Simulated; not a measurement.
Input (PBE0/def2-SVP):

Input:
```yaml
crystal:
  periodic: [false, false, false]
  atoms:
    - {symbol: C, position_ang: [-0.09071946, 0.00000000, 0.00000000]}
    - {symbol: H, position_ang: [0.27215839, 0.00000000, -1.03552753]}
    - {symbol: H, position_ang: [0.27215839, 0.00000000, 1.03552753]}
basis:
  gaussian:
    orbitals: def2-SVP
hamiltonian:
  xc: {name: PBE0}
total_charge: 1
magnetization: {spin_polarized: true, initial_magnetization: 1}
```

Output:

```
Functional definition: PBE0
integrals: 0.00 GiB planned
254 factors; integrals over basis functions are off by at most 4.6e-4 eV
mean field: 0.06 GiB planned
mean field evaluation 1: about -1051.7913 eV, gradient 1.2e1 eV
mean field evaluation 2: about -1052.4340 eV, gradient 6.5e0 eV
mean field evaluation 4: about -1052.6718 eV, gradient 8.3e-2 eV
mean field evaluation 8: about -1052.6683 eV, gradient 4.7e-4 eV
mean field evaluation 16: about -1052.6683 eV, gradient 1.1e-5 eV
mean field -1052.66832910 eV, -38.6848475700 hartree, gradient 1.1e-5 eV, S^2 0.752206; 1 other end points of the search recorded, 0 dependent functions left out
reference -1052.66834210 eV, -38.6848480479 hartree; 4, 3 occupied and 20, 21 virtual orbitals, 254 factors
Total energy: -1052.66834210 eV, -38.6848480479 hartree
```
